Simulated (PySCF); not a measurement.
# AlO⁺, triplet along the distance Al1-O2

Starting geometry (PBE0/def2-TZVP stationary point for this spin):

```
atom   x (Å)   y (Å)   z (Å)
  Al  0.0000  0.0000  0.0000
   O  0.0000  0.0000  1.7329
```

From there O2 moves along the line of the two atoms named below, all else staying in place; atoms are numbered as listed. Energies are in kcal/mol, counted from the starting geometry at the same level. Kohn–Sham curves keep the symmetry of the cluster determinant, unrestricted for open shells and where UHF breaks spin symmetry.

Basis 6-31G; PySCF 2.14.0. Only valence electrons are correlated (noble-gas cores frozen).

The reference follows the lowest state, whose symmetry changes from Σ⁺ or Δ to Π between 1.389 and 1.522, from Π to Σ⁻ or Δ between 2.166 and 2.424.

In so small a basis the reference is far from its limit while semilocal and hybrid functionals are nearer theirs (RPA and double hybrids share much of the reference's basis error), so the functionals' errors here hold much of the reference's basis and frozen-core error, which can add to them or hide them.

Full CI is exact within this basis and frozen core; it isn't the basis-set limit.

```tsv
distance Al1-O2 (Å)	full CI	PBE	BLYP	r2SCAN	PBE0	B3LYP	wB97M-V	B2PLYP
1.389	93.6	98.1	99.2	90.4	93.1	94.7	94.7	93.1
1.522	35.9	35.1	35.4	33.1	33.2	33.6	33.5	33.6
1.733	0.0	0.0	0.0	0.0	0.0	0.0	0.0	0.0
1.920	-5.8	-4.4	-4.8	-2.7	-3.6	-4.0	-4.0	-3.2
2.166	-4.4	2.1	0.9	5.0	1.8	1.0	-0.1	1.7
2.424	-6.8	12.2	10.7	14.7	5.6	6.0	0.6	2.6
2.745	-10.2	10.7	8.7	12.8	3.9	4.0	-1.4	0.1
3.283	-10.5	13.2	10.4	14.7	5.8	5.5	0.1	0.8
3.853	-9.5	15.8	12.7	17.1	7.9	7.4	2.0	2.3
4.691	-8.0	18.5	15.2	19.2	9.8	9.4	3.9	4.0
5.869	-7.1	19.9	16.6	20.2	10.9	10.5	5.0	5.0
```

Run times: 142 timed runs behind this (inputs of 2 atoms) needed 0.11 to 36 s of wall time each (median 1.7 s), on one thread of Intel Xeon at 2.3 GHz. The hosts were shared with other jobs.
